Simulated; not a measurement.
# UPBE-QIDH/aug-cc-pVDZ run of AlNH2Cl (SMILES [NH2][Al][Cl])

What is the vertical electron affinity of AlNH2Cl at UPBE-QIDH/aug-cc-pVDZ? 

The results are computed with an electronic-structure code.

71 further runs of the same task are left out: 71 set aside as unsound or not needed.

### Step 1. Starting point

AlNH2Cl: 5 atoms, total charge 0, spin state doublet. As SMILES, `[NH2][Al][Cl]`. Geometry: relaxed at PBE0-D4/def2-TZVP. This is one conformer, not always the lowest.

Bond lengths: N1–Al2 1.765 Å, Al2–Cl3 2.116 Å, N1–H4 1.007 Å, N1–H5 1.009 Å. Angles: N1–Al2–Cl3 116.7°, Al2–N1–H4 124.9°, Al2–N1–H5 124.1°, H4–N1–H5 111.0°.

### Step 2. A single-point energy at UPBE-QIDH/aug-cc-pVDZ

The input, input.yaml:

```yaml
basis:
  gaussian:
    orbitals: aug-cc-pVDZ
crystal:
  periodic: [false, false, false]
  atoms:
    - {symbol: "N", position_ang: [-0.549400, 0.461700, -0.232000]}
    - {symbol: Al, position_ang: [0.402600, -0.291600, 1.049100]}
    - {symbol: Cl, position_ang: [1.907000, -1.649700, 0.440800]}
    - {symbol: H, position_ang: [-1.293600, 1.123300, -0.083500]}
    - {symbol: H, position_ang: [-0.416600, 0.282700, -1.215900]}
magnetization:
  spin_polarized: true
  initial_magnetization: 1
hamiltonian:
  xc: {name: PBE-QIDH}
correlation:
  frozen_orbitals: {Al: 5, Cl: 5, H: 0, "N": 1}
accuracy: high
output:
  orbitals: {seedname: orbitals}
```

The run is started by

```bash
$ dft run input.yaml --threads 1 --pin off --max-ram 3480MiB --events-out events.jsonl --progress --plain --runs-dir runs
```

Output:

```text
Warning: RAYON_NUM_THREADS=1 ignored (pool sized by the plan → 1); use --threads N
Functional definition: PBE-QIDH
  name "PBE-QIDH"
  parameter a = 3^(-1/3)
  parameter c = 1/3
  exchange = (1 - a)*pbe_x + a*exact_x
  correlation = (1 - c)*pbe_c + c*(mp2_os + mp2_ss)
1868 factors; integrals over basis functions are off by at most 3.7e-9 eV
mean field evaluation 1: about -20620.5197 eV, gradient 3.4e1 eV
mean field evaluation 2: about -20620.5417 eV, gradient 3.4e1 eV
mean field evaluation 4: about -20625.8053 eV, gradient 2.6e0 eV
mean field evaluation 8: about -20625.8892 eV, gradient 1.1e-1 eV
mean field evaluation 16: about -20625.8894 eV, gradient 2.1e-4 eV
mean field -20625.88940794 eV, -757.9874550116 hartree, gradient 4.6e-8 eV, S^2 0.752379; 0 other end points of the search recorded, 0 dependent functions left out
11 core orbitals not correlated: weight in the atoms' cores, before any rotation towards them, 1.000 or more for the frozen orbitals, at most 0.000 for the correlated occupied ones
reference -20625.88941006 eV, -757.9874550898 hartree; 9, 8 occupied and 75, 76 virtual orbitals, 1868 factors
second order -11.56208917 eV of doubles, -0.00000000 eV of singles
Total energy: -20629.74343979 eV, -758.1290880699 hartree
```

Wall time 27 s (1 thread of Arm Neoverse N1, shared host); peak memory 0.41 GiB.

### Step 3. The singlet anion, same level

The input, in.yaml:

```yaml
crystal:
  periodic: [false, false, false]
  atoms:
    - {symbol: N, position_ang: [-0.549400, 0.461700, -0.232000]}
    - {symbol: Al, position_ang: [0.402600, -0.291600, 1.049100]}
    - {symbol: Cl, position_ang: [1.907000, -1.649700, 0.440800]}
    - {symbol: H, position_ang: [-1.293600, 1.123300, -0.083500]}
    - {symbol: H, position_ang: [-0.416600, 0.282700, -1.215900]}
basis:
  gaussian:
    orbitals: aug-cc-pVDZ
total_charge: -1
hamiltonian:
  xc: {name: PBE-QIDH}
correlation:
  frozen_orbitals: {Al: 5, Cl: 5, H: 0, "N": 1}
accuracy: high
output: {orbitals: {seedname: orbitals}}
```

The run is started by

```bash
$ dft run in.yaml --threads 1 --pin off --max-ram 3480MiB --events-out events.jsonl --progress --plain --runs-dir runs
```

Output:

```text
Warning: RAYON_NUM_THREADS=1 ignored (pool sized by the plan → 1); use --threads N
Functional definition: PBE-QIDH
  name "PBE-QIDH"
  parameter a = 3^(-1/3)
  parameter c = 1/3
  exchange = (1 - a)*pbe_x + a*exact_x
  correlation = (1 - c)*pbe_c + c*(mp2_os + mp2_ss)
1868 factors; integrals over basis functions are off by at most 3.7e-9 eV
mean field evaluation 1: about -20624.7828 eV, gradient 2.8e1 eV
mean field evaluation 2: about -20624.8047 eV, gradient 2.8e1 eV
mean field evaluation 4: about -20626.6449 eV, gradient 2.1e0 eV
mean field evaluation 8: about -20626.6709 eV, gradient 1.4e-1 eV
mean field evaluation 16: about -20626.6713 eV, gradient 2.3e-4 eV
mean field -20626.67130039 eV, -758.0161890295 hartree, gradient 1.6e-8 eV, S^2 0.000000; 0 other end points of the search recorded, 0 dependent functions left out
11 core orbitals not correlated: weight in the atoms' cores, before any rotation towards them, 1.000 or more for the frozen orbitals, at most 0.000 for the correlated occupied ones
reference -20626.67130184 eV, -758.0161890828 hartree; 9, 9 occupied and 75, 75 virtual orbitals, 1868 factors
second order -12.56477510 eV of doubles, -0.00000000 eV of singles
Total energy: -20630.85956021 eV, -758.1701047388 hartree
```

It took 21 s on 1 thread of Arm Neoverse N1, shared host; peak memory 0.29 GiB.

### Step 4. Summary of results

Level: UPBE-QIDH/aug-cc-pVDZ, 11 core orbitals frozen.

| quantity | value |
| --- | --- |
| doublet AlNH2Cl: total energy | -758.12909 Eh |
| doublet AlNH2Cl: HOMO energy (SCF part's orbitals) (highest over α and β) | -7.92 eV |
| doublet AlNH2Cl: LUMO energy (SCF part's orbitals) (lowest over α and β) | -1.00 eV |
| doublet AlNH2Cl: ⟨S²⟩ | 0.752 |
| singlet anion: total energy | -758.17010 Eh |
| singlet anion: HOMO energy (SCF part's orbitals) | -0.70 eV |
| singlet anion: LUMO energy (SCF part's orbitals) | 3.27 eV |
| singlet anion: HOMO–LUMO gap (to an unbound level, set by the basis) | 3.97 eV |
| vertical electron affinity (to the singlet anion) | 1.116 eV |

**Reading.** At fixed nuclei the extra electron is bound by 1.12 eV (26 kcal/mol).
